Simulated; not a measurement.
Reaction (formal exchange of groups at a P–N bond): `O=C=NP` + `BS` → `PBS` + `N=C=O`

Gas-phase electronic energies from the program, PBE0-D4/def2-TZVP geometries. CCSD(T)/CBS is the MP2 limit (def2-TZVPP, def2-QZVPP) plus CCSD(T) − MP2 in def2-TZVPP, frozen cores. This one scheme is used for every species. DFT in def2-TZVPP. One conformer a species, not always the lowest.

(1) Is it downhill or uphill in electronic energy at CCSD(T)/CBS, and by how much? (Estimate.)

(2) What do these levels give: r2SCAN-D4, r2SCAN0, MP2/def2-SVP, CCSD/def2-SVP, CCSD(T)/def2-TZVPP, MP2/def2-QZVPP? (Best estimate.)

Largest T1 diagnostic among the species: 0.018.

Results:

(1) The program gave: Downhill: ΔE = -7.8 kcal/mol.

(2) Computed: r2SCAN-D4 -9.3, r2SCAN0 -8.4, MP2/def2-SVP -8.4, CCSD/def2-SVP -7.8, CCSD(T)/def2-TZVPP -7.5, MP2/def2-QZVPP -7.3 kcal/mol.

In def2-TZVPP, CCSD(T) changes the Hartree–Fock value by −5.7 kcal/mol (the triples alone add −0.8 kcal/mol) and MP2 changes it by −5.4 kcal/mol. The D4 term adds −0.8 kcal/mol with B3LYP and −0.4 kcal/mol with PBE0; it sums over pairs of atoms, weighted by their polarisabilities, and B3LYP, whose exchange is more repulsive, gets the larger term. From PBE to PBE0 (25 % exact exchange), in def2-TZVPP and without D4, ΔE moves by +0.8 kcal/mol.

B3LYP here is the variant with VWN-RPA as its local correlation; programs differ in this.

Wall-clock times of runs on species here (4 to 7 atoms): CCSD(T)/def2-SVP single point (4 runs), 0.3 to 3.1 s each; PBE0-D4/def2-TZVP vibrational analysis (4 runs), 8 s to 2 min each. They ran on 2 threads of various AMD EPYC, Arm Neoverse and Intel Xeon processors (where recorded). Some hosts were shared, so the times are rough. The program was a development build.
